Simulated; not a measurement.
Starting geometry of a relaxation: C6H6 (intended: SMILES c1ccccc1), flat start with 0.03 A of noise.

```xyz
12

C      1.5323    -0.0178     0.0221
C      0.6805    -1.3613     0.0407
C     -0.7625    -1.2939     0.0236
C     -1.5392     0.0413    -0.0066
C     -0.7200     1.3303     0.0049
C      0.7596     1.3048    -0.0349
H      2.6248     0.0008    -0.0127
H      1.3023    -2.2561    -0.0317
H     -1.2860    -2.2438    -0.0244
H     -2.6142    -0.0068    -0.0358
H     -1.2986     2.2766     0.0284
H      1.3211     2.2258     0.0266
```
Charge 0, spin multiplicity 1.

Question: Describe the outcome of relaxing it with B3LYP (VWN5)-D3(BJ)/def2-TZVP, restricted.

Answer: After 5 energy evaluations the energy has fallen by 51.5 kcal/mol and the intended bonds are there. The end point (D6h): minimum.

Final geometry:
```xyz
12

C      1.3908    -0.0099     0.0038
C      0.6868    -1.2094    -0.0032
C     -0.7040    -1.1995    -0.0070
C     -1.3908     0.0099    -0.0035
C     -0.6868     1.2094     0.0033
C      0.7040     1.1995     0.0069
H      2.4736    -0.0177     0.0066
H      1.2216    -2.1510    -0.0057
H     -1.2521    -2.1334    -0.0127
H     -2.4736     0.0176    -0.0062
H     -1.2215     2.1510     0.0059
H      1.2521     2.1334     0.0120
```

Bonds are judged by distance (1.2 times the sum of covalent radii, 1.32 for bridging hydrogen, 1.5 where pieces are held stiffly; atoms across a flat four-ring of two O, N, S or halogen bridges, and doubly bridged s-block atoms, are not joined).

The first relaxation and Hessian took roughly 11 core-minutes.
